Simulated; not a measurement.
Species: CH₂N, charge 0, multiplicity 2. It need not be the lowest isomer of its formula. SMILES: C=[N]
Geometry: optimised at B3LYP-D3(BJ)/def2-TZVP.

Property: vertical electron affinity (to the singlet state of charge -1; a negative value means that the extra electron is unbound and the number depends on the basis; each state is the SCF solution reached for its spin; the UHF <S^2> is 0.93 for the doublet (pure: 0.75)), in eV. Valence correlation only, unless marked. Open shells are spin-unrestricted. Spin-orbit coupling is left out. No relativistic terms. Anions need diffuse functions: aug- sets have them; def2-D sets add few. CBS marks a two-point X^-3 extrapolation of the correlation energy; Hartree-Fock from the larger set.

| level | program | vertical electron affinity (eV) |
|---|---|---|
| B3LYP/def2-TZVPD | unnamed code | 0.31 |
| CAM-B3LYP/def2-TZVPD | unnamed code | 0.26 |
| wB97M-V/def2-TZVPD | unnamed code | 0.26 |
| wB97X-V/def2-TZVPD | unnamed code | ___ |
| SCS-MP2/def2-SVPD | unnamed code | 0.29 |
| SCS-MP2/def2-QZVPPD | unnamed code | 0.71 |
| CCSD/def2-SVPD | unnamed code | -0.17 |
| CCSD/aug-cc-pVTZ | unnamed code | ___ |
| CCSD(T)/CBS(def2-TZVPPD,def2-QZVPPD) | unnamed code | ___ |

Fill in the missing entries.


- wB97X-V/def2-TZVPD, vertical electron affinity (eV): 0.19
- CCSD/aug-cc-pVTZ, vertical electron affinity (eV): 0.16
- CCSD(T)/CBS(def2-TZVPPD,def2-QZVPPD), vertical electron affinity (eV): 0.33
